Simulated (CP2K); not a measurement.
**PM3 run of C2F3 (SMILES F[C]=C(F)F)**

Aim: the vertical electron affinity of C2F3 at PM3, from 2 runs. 

Program for the calculation: CP2K 2026.2.

2 further runs of the same task are left out: 2 that didn't finish.

## 1. Starting point

C2F3: 5 atoms, total charge 0, spin state doublet. As SMILES, `F[C]=C(F)F`. Geometry: relaxed at PBE0-D4/def2-TZVP.

Bond lengths: F1–C2 1.296 Å, C2–C3 1.311 Å, C3–F4 1.318 Å, C3–F5 1.310 Å. Angles: F1–C2–C3 129.8°, C2–C3–F4 125.0°, C2–C3–F5 123.2°, F4–C3–F5 111.8°.

## 2. A single-point energy at PM3

The input, molecule.pdb:

```
HETATM    1 F    MOL A   1       0.578  -1.033   1.511  1.00  0.00           F
HETATM    2 C    MOL A   1       0.507   0.039   0.786  1.00  0.00           C
HETATM    3 C    MOL A   1      -0.126   0.248  -0.343  1.00  0.00           C
HETATM    4 F    MOL A   1      -0.849  -0.650  -0.981  1.00  0.00           F
HETATM    5 F    MOL A   1      -0.110   1.397  -0.973  1.00  0.00           F
END
```

The input, run.inp:

```
&GLOBAL
   PROJECT_NAME run
   RUN_TYPE ENERGY
   PRINT_LEVEL MEDIUM
&END GLOBAL

&FORCE_EVAL
   METHOD QS
   &DFT
      MULTIPLICITY 2
      SPIN_POLARIZED T
      &QS
         METHOD PM3
         EPS_DEFAULT 1.0E-10
         &SE
            &COULOMB
               CUTOFF [angstrom] 50
               RC_RANGE [angstrom] 0
            &END COULOMB
            &EXCHANGE
               CUTOFF [angstrom] 50
               RC_RANGE [angstrom] 0
            &END EXCHANGE
         &END SE
      &END QS
      &POISSON
         PERIODIC NONE
         POISSON_SOLVER ANALYTIC
      &END POISSON
      &SCF
         SCF_GUESS ATOMIC
         EPS_SCF 1.0E-07
         MAX_SCF 30
         &OT
            MINIMIZER DIIS
            PRECONDITIONER FULL_SINGLE_INVERSE
         &END OT
         &OUTER_SCF
            EPS_SCF 1.0E-07
            MAX_SCF 5
         &END OUTER_SCF
      &END SCF
      &PRINT
         &MOMENTS
            PERIODIC F
            REFERENCE COM
            MAX_MOMENT 1
         &END MOMENTS
         &MO_CUBES
            NLUMO 5
            NHOMO -1
            WRITE_CUBE F
         &END MO_CUBES
         &HIRSHFELD OFF
         &END HIRSHFELD
      &END PRINT
   &END DFT
   &SUBSYS
      &CELL
         ABC 13.4 14.4 14.5
         PERIODIC NONE
      &END CELL
      &TOPOLOGY
         COORD_FILE_NAME molecule.pdb
         COORD_FILE_FORMAT PDB
         CONN_FILE_FORMAT OFF
         &CENTER_COORDINATES
         &END CENTER_COORDINATES
      &END TOPOLOGY
   &END SUBSYS
&END FORCE_EVAL
```

Started as:

```
$ OMP_NUM_THREADS=1 cp2k.psmp run.inp > run.out
```

What it wrote, cut to the lines that bear on the results:

```text
CP2K| version string:                                       CP2K version 2026.2
[...]
 GLOBAL| Method name                                                        CP2K
[...]
 GLOBAL| Run type                                                         ENERGY
[...]
                             - Atoms:                                          5
[...]
                             - Spherical basis functions:                     20
[...]
 Number of electrons:                                                         15
[...]
     1 OT DIIS     0.80E-01    0.0     0.13052974       -52.7300769487 -5.27E+01
[...]
    24 OT DIIS     0.80E-01    0.0     0.00000008       -57.1541260251 -6.98E-12
  *** SCF run converged in    24 steps ***
  Core-core repulsion energy [eV]:                           1943.55915659086418
  Core Hamiltonian energy [eV]:                             -2648.14102237770567
  Two-electron integral energy [eV]:                        -1701.32199293635790
  Electronic energy [eV]:                                   -3498.80201884588450
  Total energy [eV]:                                        -1555.24286225502010
  Atomic reference energy [eV]:                              1552.28976696521954
  Heat of formation [kcal/mol]:                               -68.10000057815296
[...]
 SE_DIPOLE| Moment [Debye]         -0.23223420       0.02138436      -0.38172461
 SE_DIPOLE| Derivative [a.u.]       0.00000000       0.00000000       0.00000000
 *** WARNING in qs_scf_post_se.F:140 :: Printing of MO cube files not ***
 *** implemented for Semi-Empirical method.                           ***
 ENERGY| Total FORCE_EVAL ( QS ) energy [hartree]            -57.154126025101100
[...]
```

Wall time 2.8 s (1 thread of Intel Xeon at 2.70GHz, shared host); peak memory 0.19 GiB.

## 3. The singlet anion, same level

molecule.pdb is that of step 2.

The input, job.inp:

```
&GLOBAL
  PROJECT_NAME job
  RUN_TYPE ENERGY
  PRINT_LEVEL MEDIUM
&END GLOBAL

&FORCE_EVAL
  METHOD Quickstep
  &DFT
    CHARGE -1
    &QS
      METHOD PM3
      EPS_DEFAULT 1.0E-10
      &SE
        &COULOMB
          CUTOFF [angstrom] 50
          RC_RANGE [angstrom] 0
        &END COULOMB
        &EXCHANGE
          CUTOFF [angstrom] 50
          RC_RANGE [angstrom] 0
        &END EXCHANGE
      &END SE
    &END QS
    &POISSON
      PERIODIC NONE
      POISSON_SOLVER ANALYTIC
    &END POISSON
    &SCF
      SCF_GUESS ATOMIC
      EPS_SCF 1.0E-07
      MAX_SCF 30
      &OT
        MINIMIZER DIIS
        PRECONDITIONER FULL_SINGLE_INVERSE
      &END OT
      &OUTER_SCF
        EPS_SCF 1.0E-07
        MAX_SCF 5
      &END OUTER_SCF
    &END SCF
    &PRINT
      &MOMENTS
        PERIODIC F
        REFERENCE COM
        MAX_MOMENT 1
      &END MOMENTS
      &MO_CUBES
        NLUMO 5
        NHOMO -1
        WRITE_CUBE F
      &END MO_CUBES
      &HIRSHFELD OFF
      &END HIRSHFELD
    &END PRINT
  &END DFT
  &SUBSYS
    &CELL
      ABC 13.4 14.4 14.5
      PERIODIC NONE
    &END CELL
    &TOPOLOGY
      COORD_FILE_NAME molecule.pdb
      COORD_FILE_FORMAT PDB
      CONN_FILE_FORMAT OFF
      &CENTER_COORDINATES
      &END CENTER_COORDINATES
    &END TOPOLOGY
  &END SUBSYS
&END FORCE_EVAL
```

Started as:

```
$ OMP_NUM_THREADS=1 cp2k.psmp -i job.inp -o job.out
```

What it wrote, cut to the lines that bear on the results:

```text
CP2K| version string:                                       CP2K version 2026.2
[...]
 GLOBAL| Method name                                                        CP2K
[...]
 GLOBAL| Run type                                                         ENERGY
[...]
                             - Atoms:                                          5
[...]
                             - Spherical basis functions:                     20
[...]
 Number of electrons:                                                         30
[...]
     1 OT DIIS     0.80E-01    0.0     0.24292787       -52.9562929661 -5.30E+01
[...]
    20 OT DIIS     0.80E-01    0.0     0.00000008       -57.2282332344 -4.45E-12
  *** SCF run converged in    20 steps ***
  Core-core repulsion energy [eV]:                           1943.55915659086418
  Core Hamiltonian energy [eV]:                             -2704.47953795107014
  Two-electron integral energy [eV]:                        -1592.67808122756219
  Electronic energy [eV]:                                   -3500.81857856485112
  Total energy [eV]:                                        -1557.25942197398695
  Atomic reference energy [eV]:                              1552.28976696521954
  Heat of formation [kcal/mol]:                              -114.60297611769009
[...]
 SE_DIPOLE| Moment [Debye]          1.80884245       1.09570621       2.25672042
 SE_DIPOLE| Derivative [a.u.]       0.00000000       0.00000000       0.00000000
 *** WARNING in qs_scf_post_se.F:140 :: Printing of MO cube files not ***
 *** implemented for Semi-Empirical method.                           ***
 ENERGY| Total FORCE_EVAL ( QS ) energy [hartree]            -57.228233234407213
[...]
```

Wall time 1.6 s (1 thread of Intel Xeon at 2.70GHz, shared host); peak memory 0.19 GiB.

## 4. Outcome

Level: PM3.

| quantity | value |
| --- | --- |
| doublet C2F3: total energy | -57.15413 Eh |
| doublet C2F3: dipole moment | 0.45 D |
| doublet C2F3: heat of formation | -68.1 kcal/mol |
| singlet anion: total energy | -57.22823 Eh |
| singlet anion: heat of formation | -114.6 kcal/mol |
| vertical electron affinity (to the singlet anion) | 2.017 eV |

At fixed nuclei the extra electron is bound by 2.02 eV (195 kJ/mol). A minimal valence basis can't be trusted even for the sign of an electron affinity.
